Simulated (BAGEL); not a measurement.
**C2H3Cl2N (SMILES [H]/N=C/C(Cl)Cl) at HF/3-21G (density fitting with qzvpp-jkfit)**

What is the energy change on altering one bond length of C2H3Cl2N at HF/3-21G (density fitting with qzvpp-jkfit)? 

The results are computed with BAGEL 1.2.2.

2 further runs of the same task are left out: 2 that didn't finish.

### 1 The molecule

C2H3Cl2N: 8 atoms, total charge 0, spin state singlet. As SMILES, `[H]/N=C/C(Cl)Cl`. The shape is that of a GFN2-xTB optimisation. This is one conformer, not always the lowest.

Bond lengths: N1–C2 1.251 Å, C2–C3 1.493 Å, C3–Cl4 1.778 Å, C3–Cl5 1.779 Å, N1–H6 1.017 Å, C2–H7 1.095 Å, C3–H8 1.091 Å. Angles: N1–C2–C3 118.5°, C2–C3–Cl4 109.0°, C2–C3–Cl5 108.9°, Cl4–C3–Cl5 110.0°, N1–C2–H7 127.0°, C3–C2–H7 114.5°, C2–N1–H6 116.1°, C2–C3–H8 111.7°, Cl4–C3–H8 108.6°, Cl5–C3–H8 108.6°.

### 2 The energy at HF/3-21G (density fitting with qzvpp-jkfit)

Input file input.json:

```json
{ "bagel": [

{
  "title": "molecule",
  "basis": "3-21g",
  "df_basis": "qzvpp-jkfit",
  "angstrom": true,
  "geometry": [
    { "atom": "N", "xyz": [    1.087350,   -0.527670,    1.033750 ] },
    { "atom": "C", "xyz": [    0.215170,    0.214410,    0.531000 ] },
    { "atom": "C", "xyz": [   -0.399460,   -0.188000,   -0.769240 ] },
    { "atom": "Cl", "xyz": [   -2.152090,   -0.387770,   -0.544200 ] },
    { "atom": "Cl", "xyz": [   -0.082420,    1.080910,   -1.974590 ] },
    { "atom": "H", "xyz": [    1.482960,   -0.218650,    1.917920 ] },
    { "atom": "H", "xyz": [   -0.165750,    1.155480,    0.941860 ] },
    { "atom": "H", "xyz": [    0.014250,   -1.128710,   -1.136500 ] }
  ]
},
{
  "title": "hf"
},
{
  "title": "print",
  "file": "orbitals.molden",
  "orbitals": true
}

]}
```

Started as:

```sh
$ BAGEL_NUM_THREADS=1 BAGEL input.json > input.out
```

What it wrote:

```text
* using 1 threads per process

  ===============================================================
  ===============================================================

  *** Geometry ***

  { "atom" : "N", "xyz" : [      2.054794,     -0.997152,      1.953504 ] },
  { "atom" : "C", "xyz" : [      0.406612,      0.405176,      1.003445 ] },
  { "atom" : "C", "xyz" : [     -0.754870,     -0.355269,     -1.453653 ] },
  { "atom" : "Cl", "xyz" : [     -4.066861,     -0.732779,     -1.028389 ] },
  { "atom" : "Cl", "xyz" : [     -0.155751,      2.042624,     -3.731434 ] },
  { "atom" : "H", "xyz" : [      2.802388,     -0.413189,      3.624344 ] },
  { "atom" : "H", "xyz" : [     -0.313222,      2.183541,      1.779857 ] },
  { "atom" : "H", "xyz" : [      0.026929,     -2.132953,     -2.147674 ] },

  Number of auxiliary basis functions:      537

  Since a DF basis is specified, we compute 2- and 3-index integrals:
    o Being stored without compression. Storage requirement is 0.015 GB

  Number of basis functions:       59
  Number of electrons      :       56

    * METHOD: MOLECULE                             0.20

  *** RHF ***

  === Nuclear Repulsion ===
   265.1695482590

      * DIIS with orbital gradients will be used.

  === RHF iteration (3-21g) ===
      0      -1045.59818294          0.02004180           0.05
      1      -1045.68533729          0.01399064           0.05
      2      -1045.73480651          0.00162154           0.05
      3      -1045.73665275          0.00059801           0.05
      4      -1045.73686448          0.00023456           0.05
      5      -1045.73691968          0.00008217           0.05
      6      -1045.73692401          0.00002484           0.05
      7      -1045.73692444          0.00000735           0.05
      8      -1045.73692448          0.00000242           0.05
      9      -1045.73692448          0.00000117           0.05
     10      -1045.73692448          0.00000026           0.06
     11      -1045.73692448          0.00000010           0.05
     12      -1045.73692448          0.00000003           0.05
     13      -1045.73692448          0.00000001           0.05
    * SCF iteration converged.

    * Permanent dipole moment:
           (   -0.437623,    -0.222120,    -0.857188) a.u.

    * METHOD: HF                                   0.84

    * METHOD: PRINT                                0.01

  ===============================================================
```

It took 1.3 s on 1 thread of Arm Neoverse V2, shared host; peak memory 0.1 GiB.

### 3 The distorted shape at the same level

Input file calc.json:

```json
{ "bagel": [

{
  "title": "molecule",
  "basis": "3-21g",
  "df_basis": "qzvpp-jkfit",
  "angstrom": true,
  "geometry": [
    { "atom": "N", "xyz": [    1.824889,   -0.044789,    2.594001 ] },
    { "atom": "C", "xyz": [    0.952709,    0.697291,    2.091251 ] },
    { "atom": "C", "xyz": [   -0.399460,   -0.188000,   -0.769240 ] },
    { "atom": "Cl", "xyz": [   -2.152090,   -0.387770,   -0.544200 ] },
    { "atom": "Cl", "xyz": [   -0.082420,    1.080910,   -1.974590 ] },
    { "atom": "H", "xyz": [    2.220499,    0.264231,    3.478171 ] },
    { "atom": "H", "xyz": [    0.571789,    1.638361,    2.502111 ] },
    { "atom": "H", "xyz": [    0.014250,   -1.128710,   -1.136500 ] }
  ]
},
{ "title": "hf" },
{ "title": "print", "file": "orbitals.molden", "orbitals": true }

]}
```

Started as:

```sh
$ BAGEL_NUM_THREADS=1 BAGEL calc.json > calc.out
```

What it wrote:

```text
* using 1 threads per process

  ===============================================================
  ===============================================================

  *** Geometry ***

  { "atom" : "N", "xyz" : [      3.448540,     -0.084639,      4.901951 ] },
  { "atom" : "C", "xyz" : [      1.800359,      1.317689,      3.951892 ] },
  { "atom" : "C", "xyz" : [     -0.754870,     -0.355269,     -1.453653 ] },
  { "atom" : "Cl", "xyz" : [     -4.066861,     -0.732779,     -1.028389 ] },
  { "atom" : "Cl", "xyz" : [     -0.155751,      2.042624,     -3.731434 ] },
  { "atom" : "H", "xyz" : [      4.196135,      0.499324,      6.572791 ] },
  { "atom" : "H", "xyz" : [      1.080525,      3.096054,      4.728305 ] },
  { "atom" : "H", "xyz" : [      0.026929,     -2.132953,     -2.147674 ] },

  Number of auxiliary basis functions:      537

  Since a DF basis is specified, we compute 2- and 3-index integrals:
    o Being stored without compression. Storage requirement is 0.015 GB

  Number of basis functions:       59
  Number of electrons      :       56

    * METHOD: MOLECULE                             0.20

  *** RHF ***

  === Nuclear Repulsion ===
   223.7113723207

      * DIIS with orbital gradients will be used.

  === RHF iteration (3-21g) ===
      0      -1045.36346165          0.01890178           0.06
      1      -1045.41882115          0.01649320           0.06
      2      -1045.48544219          0.00229084           0.05
      3      -1045.48882733          0.00082983           0.05
      4      -1045.48938170          0.00061081           0.06
      5      -1045.48963920          0.00025843           0.05
      6      -1045.48972017          0.00012783           0.05
      7      -1045.48974185          0.00005298           0.05
      8      -1045.48974380          0.00003800           0.05
      9      -1045.48974444          0.00001482           0.05
     10      -1045.48974460          0.00000847           0.06
     11      -1045.48974465          0.00000481           0.05
     12      -1045.48974467          0.00000178           0.05
     13      -1045.48974467          0.00000093           0.05
     14      -1045.48974467          0.00000054           0.05
     15      -1045.48974467          0.00000034           0.05
     16      -1045.48974467          0.00000017           0.05
     17      -1045.48974467          0.00000011           0.05
     18      -1045.48974467          0.00000004           0.05
     19      -1045.48974467          0.00000002           0.05
     20      -1045.48974467          0.00000000           0.05
    * SCF iteration converged.

    * Permanent dipole moment:
           (   -0.956788,    -0.516728,    -1.908135) a.u.

    * METHOD: HF                                   1.19

    * METHOD: PRINT                                0.01

  ===============================================================
```

It took 1.6 s on 1 thread of Arm Neoverse V2, shared host; peak memory 0.1 GiB.

### 4 Results

Level: HF/3-21G (density fitting with qzvpp-jkfit).

```
                                                         quantity           value
                                        first shape: total energy  -1045.73692 Eh
                                       first shape: dipole moment          2.51 D
                                         first shape: HOMO energy       -11.85 eV
                                         first shape: LUMO energy         3.40 eV
                                       first shape: HOMO–LUMO gap        15.25 eV
                                    distorted shape: total energy  -1045.48974 Eh
                                   distorted shape: dipole moment          5.58 D
                                     distorted shape: HOMO energy        -7.50 eV
                                     distorted shape: LUMO energy        -1.27 eV
                                   distorted shape: HOMO–LUMO gap         6.23 eV
energy change with the C2–C3 bond stretched from 1.493 to 3.285 Å        6.726 eV
```

**Reading.** One bond (distorted shape) is far stretched, which a spin-restricted single reference describes badly; a broken-symmetry solution may lie lower. With the C2–C3 bond stretched from 1.493 to 3.285 Å the energy rises by 6.73 eV (155 kcal/mol). The first shape isn't relaxed at this level, so the change isn't measured from a minimum. A restricted reference can't describe the breaking bond well at this length.
